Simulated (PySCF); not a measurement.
PySCF input:

```python
from pyscf import gto, scf, mp, cc as ccmod

mol = gto.M(
    atom='''
    S    -1.55175709    0.11465571    0.05605209
    C    -0.00600553   -0.19561927   -0.38176004
    S     1.55400916   -0.04129848    0.08710793
    ''',
    basis='cc-pvdz',
    charge=-1,
    spin=1,
    verbose=4,
)

mf = scf.UHF(mol)
mf.conv_tol = 1e-10
mf.max_cycle = 100
mf.kernel()
mo, _, stable, _ = mf.stability(return_status=True)
if not stable:
    mf.kernel(mf.make_rdm1(mo, mf.mo_occ))
mp2 = mp.MP2(mf, frozen=11).run()
cc = ccmod.CCSD(mf, frozen=11)
cc.max_cycle = 100
cc.kernel()
et = cc.ccsd_t()
print(f'E(CCSD(T)) = {cc.e_tot + et:.9f}')
```

What final total energy does it print?

-833.33841 Eh (CCSD(T)/cc-pVDZ).
